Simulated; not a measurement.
Input file:

```yaml
crystal:
  periodic: [false, false, false]
  atoms:
    - {symbol: W, position_ang: [-0.025378, -0.136044, 0.000000]}
    - {symbol: O, position_ang: [0.106614, 0.823088, -1.391507]}
    - {symbol: O, position_ang: [0.106615, 0.823089, 1.391506]}
    - {symbol: H, position_ang: [1.244116, -1.317009, 0.000000]}
basis:
  gaussian: {orbitals: def2-SVP}
total_charge: 1
magnetization: {spin_polarized: true, initial_magnetization: 0}
correlation: {method: ccsdt_q, electrons: outside_noble_gas}
```

```sh
$ dft run in.yaml --threads 2 --pin off --events-out ev --progress --plain --max-ram 24576MiB --backend cuda --devices 0, --max-vram 18GiB
```

Log:

```
1191 factors; integrals over basis functions are off by at most 1.4e-7 eV
mean field evaluation 1: about -5862.3440 eV, gradient 7.1e1 eV
mean field evaluation 2: about -5862.4543 eV, gradient 7.1e1 eV
mean field evaluation 4: about -5882.9206 eV, gradient 5.6e0 eV
mean field evaluation 8: about -5883.1751 eV, gradient 6.8e-1 eV
mean field evaluation 16: about -5883.1888 eV, gradient 1.4e-6 eV
mean field evaluation 32: about -5883.6186 eV, gradient 4.5e-3 eV
mean field evaluation 64: about -5876.7047 eV, gradient 9.9e0 eV
mean field evaluation 96: about -5883.3906 eV, gradient 7.6e-1 eV
mean field evaluation 128: about -5883.0826 eV, gradient 2.9e-6 eV
mean field evaluation 160: about -5883.2564 eV, gradient 2.4e-1 eV
...
cycle  16  -17.14667545 eV  change    1.9e-4 eV  update   1.1e-4
cycle  17  -17.14674643 eV  change   -7.1e-5 eV  update   5.8e-5
cycle  18  -17.14679289 eV  change   -4.6e-5 eV  update   4.3e-5
cycle  19  -17.14682697 eV  change   -3.4e-5 eV  update   3.1e-5
cycle  20  -17.14683970 eV  change   -1.3e-5 eV  update   1.8e-5
cycle  21  -17.14683912 eV  change    5.8e-7 eV  update   1.2e-5
cycle  22  -17.14683559 eV  change    3.5e-6 eV  update   7.4e-6
cycle  23  -17.14682402 eV  change    1.2e-5 eV  update   4.5e-6
cycle  24  -17.14682457 eV  change   -5.5e-7 eV  update   2.9e-6
cycle  25  -17.14682412 eV  change    4.5e-7 eV  update   1.9e-6
perturbative correction -0.14479151 eV, -0.0053209898 hartree
Total energy: -5900.54927036 eV, -216.8411861499 hartree
```

Ran on 2 threads of AMD EPYC 7R13 with a shared H100 80 GB, shared host: 79 s wall, 0.95 GiB peak host memory.
